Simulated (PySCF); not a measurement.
Compound: cyclopropanecarboxamide, C4H7NO.
Cartesian coordinates in Å at the GFN2-xTB, normal-mode sample at 600 K level; atoms count from 1:
```
atom  x, y, z in Å
N1     2.1188   -0.5743   -0.0883
C2     0.7986   -0.4435   -0.5079
O3     0.5035   -1.1158   -1.4859
C4    -0.0649    0.4057    0.3523
C5    -1.3884   -0.2349    0.6113
C6    -1.2138    0.8295   -0.3675
H7     2.5838   -0.0581    0.6672
H8     2.6978   -1.1567   -0.7087
H9     0.3454    0.9747    1.1229
H10   -1.2937   -1.3011    0.1992
H11   -1.9252   -0.1988    1.6178
H12   -1.7235    1.7955   -0.1465
H13   -1.3739    0.6080   -1.5101
```

The calculation used TDDFT CAM-B3LYP/def2-SVPD, vertical, gas phase, core orbitals frozen in the response (PySCF 2.14.0, density-fitted response routines). This is a thermally displaced structure (GFN2-xTB, normal-mode sample at 600 K), isolated molecule.

Transition dipole moments from the ground state, in atomic units and in the frame of the coordinates above (overall signs are arbitrary), for the states with f of 0.002 or more among the lowest 5:

```csv
state,E (eV),μx,μy,μz
S2,7.015,-0.009,-0.214,0.179
S3,7.150,-0.610,-0.119,-0.413
S4,7.621,0.857,-0.100,0.147
S5,7.980,-0.588,0.210,0.268
```

(1) Work out the oscillator strengths.

(2) Which bond between heavy atoms lies closest to the direction of the S4 transition dipole?

(3) What angle do the transition dipoles of S3 and S5 make?

(4) What peak molar absorption coefficient would the strongest computed level give as a lone Gaussian band 0.3 eV wide at half height?

Answers

(1) f = (2/3) ΔE |μ|² with ΔE in hartree (27.2114 eV).

```csv
state,|μ|² (au),|μ| (D),f
S2,0.078,0.71,0.013
S3,0.557,1.90,0.098
S4,0.767,2.23,0.143
S5,0.462,1.73,0.090
```

(2) N1–C2, at 8° from it; next C4–C6 at 24°.

(3) |cos θ| = |μa·μb| / (|μa| |μb|) = 0.44, so θ ≈ 64° (taken between 0 and 90°, since the signs are arbitrary).

(4) ε(max) = 2.175×10⁸ f / FWHM, with the width in cm⁻¹. S4: 2.175×10⁸ × 0.1431 / 2420 ≈ 13000 L mol⁻¹ cm⁻¹.

The run took 19 s wall on Arm Neoverse V2, one thread (shared host).
